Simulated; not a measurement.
We consider fcc Ir, described by PBE (PAW).

A relaxed, unreconstructed slab of the (110) face has 12 atoms, two equal faces of 10.599 Å² each and an energy of -143219.8959 eV. A bulk cell of 2 atoms with the same orientation and in-plane k mesh has -23870.6248 eV. Energies are extrapolated to zero smearing.

Settings: plane-wave cutoff 500 eV, 14×20×1 k mesh (along the axes of the cell as run), Fermi–Dirac smearing 0.1 eV, scalar-relativistic PAW data made under PBE.

Worked out: γ = (E_slab − N E_bulk per atom)/2A = [-143219.8959 − 12 × (-23870.6248/2)]/(2 × 10.599) = 0.1818 eV/Å². With 16.022 J/m² per eV/Å² this is 2.91 J/m², or 1.93 eV per surface cell and face.

The program is a first-principles code.
